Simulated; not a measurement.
in.yaml

```yaml
crystal:
  periodic: [false, false, false]
  atoms:
    - {symbol: Al, position_ang: [-0.015433, -0.009008, 1.638840]}
    - {symbol: C, position_ang: [-0.016266, -0.025151, -0.218913]}
    - {symbol: O, position_ang: [0.031698, 0.034159, -1.419927]}
basis:
  gaussian: {orbitals: cc-pVDZ}
magnetization: {spin_polarized: true, initial_magnetization: 3}
hamiltonian: {xc: {name: r2SCAN}}
```

```sh
$ dft run in.yaml --threads 1 --pin off --events-out ev --progress --plain --max-ram 2393MiB
```

The program prints:

```
568 factors; their error is unknown
mean field evaluation 1: about -9667.1318 eV, gradient 3.5e1 eV
mean field evaluation 2: about -9509.3535 eV, gradient 1.4e2 eV
mean field evaluation 4: about -9673.2980 eV, gradient 2.5e1 eV
mean field evaluation 8: about -9675.7236 eV, gradient 5.1e-2 eV
mean field evaluation 16: about -9675.6944 eV, gradient 8.4e-5 eV
mean field -9675.69441491 eV, -355.5752113269 hartree, gradient 1.1e-5 eV, S^2 3.752417; 0 other end points of the search recorded, 0 dependent functions left out
reference -9675.69442650 eV, -355.5752117527 hartree; 15, 12 occupied and 31, 34 virtual orbitals, 568 factors
Total energy: -9675.69442650 eV, -355.5752117527 hartree
```

Ran on 1 thread of Arm Neoverse V2, shared host: 2.2 s wall, 0.12 GiB peak host memory.
